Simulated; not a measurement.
Species: sum formula H$_{8}$Si$_{3}$NO, net charge 0, doublet state. It need not be the lowest isomer of its formula. 
Structure (B3LYP-D3(BJ)/def2-TZVP minimum search):
SMILES: [SiH2]N[SiH2]O[SiH3]
```xyz
13

Si    -0.2415    -1.0190    -0.8183
N     -1.1331    -0.7054     0.6290
Si    -2.0434     0.7111     1.0593
O      1.2797    -0.4094    -0.7757
Si     2.1545     0.8212    -0.1325
H     -0.1152    -2.4797    -0.9866
H     -0.9725    -0.3829    -1.9309
H     -0.9747    -1.3590     1.3860
H     -2.4496     1.3626    -0.2144
H     -3.2400     0.3095     1.8538
H      1.3893     2.0890    -0.2015
H      3.4066     0.9529    -0.9066
H      2.4755     0.5326     1.2842
```
Charge 0, spin multiplicity 2.


Quantity: enthalpy of formation at 298 K (from the atomisation energy, B3LYP-D3(BJ)/def2-TZVP harmonic zero-point and thermal terms from the program, and the atoms' enthalpies of formation in the G2/97 table, which holds older values for B and Si; no spin-orbit terms, and no core term in the frozen-core levels), in kJ/mol. Cores are frozen in the correlated levels unless marked. Open shells are spin-unrestricted. No spin-orbit coupling. No relativistic terms. The coupled-cluster limit lacks core correlation, which all-electron functionals hold. CBS(X,Y): correlation extrapolated as X^-3; Hartree-Fock from the larger set.

| level | program | enthalpy of formation at 298 K (kJ/mol) |
|---|---|---|
| BLYP/def2-TZVPD | unnamed code | -219.6 |

Problem. Estimate the value at CCSD(T)/CBS(cc-pV(T+d)Z,cc-pV(Q+d)Z) as computed with an electronic-structure code.

Solution. -334.4 kJ/mol, so BLYP/def2-TZVPD differs from it by 114.8 kJ/mol.
